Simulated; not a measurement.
**Worked example: correlation energy of O–N–SiH, triplet**

Geometry: a PBE0/def2-TZVP stationary point for this spin, not checked as a minimum.

```xyz
4

O     0.0000   -0.1443    1.6241
N     0.0000    0.3809    0.5556
Si    0.0000   -0.1540   -1.1441
H     0.0000    1.2884   -1.6213
```

Basis cc-pVTZ. Correlated methods freeze the noble-gas cores, which leaves 16 electrons in 101 orbitals. R marks a restricted (for open shells ROHF) determinant.

Full CI isn't at hand for all of this; RCCSDT(Q) serves as the reference, and is uncertain by about the last step of the cluster series.

Runs differ by some tens of microhartree through their thresholds and, for an open shell, their frozen cores, so steps under 0.03 kcal/mol mean nothing.

| level | total energy (hartree) |
| --- | --- |
| RHF | -418.755984 |
| RMP2 | -419.278984 |
| RCCSD | -419.291922 |
| RCCSD(T) | -419.317585 |
| RCCSDT | -419.318783 |
| RCCSDT(Q) | -419.321121 |

**Question.** What is the correlation energy at RCCSDT(Q), and what share of it do RMP2 and RCCSDT recover?

**Answer.** E(corr) = -419.321121 − (-418.755984) = -0.565137 hartree = -15.378 eV. RMP2: -0.523000 / -0.565137 = 92.54 %. RCCSDT: -0.562799 / -0.565137 = 99.59 %.

**Question.** By how many kcal/mol does RCCSD(T) miss RCCSDT(Q) (1 hartree = 627.509 kcal/mol), and which steps make up the rest?

**Answer.** -419.317585 − (-419.321121) = 0.003536 hartree = 2.22 kcal/mol. Steps: RCCSDT − RCCSD(T) = -0.75, RCCSDT(Q) − RCCSDT = -1.47 kcal/mol. Differences between like states or geometries often cancel part of this.

Cost: 71 timed runs behind this (inputs of 4 atoms) took 1.3 s to 9.3 min of wall time each (median 6 s), on 1 to 2 threads of AMD EPYC 7R13, plus one NVIDIA H100 GPU for 56 of the runs. The hosts and some GPUs were shared with other jobs. The program was a development build.
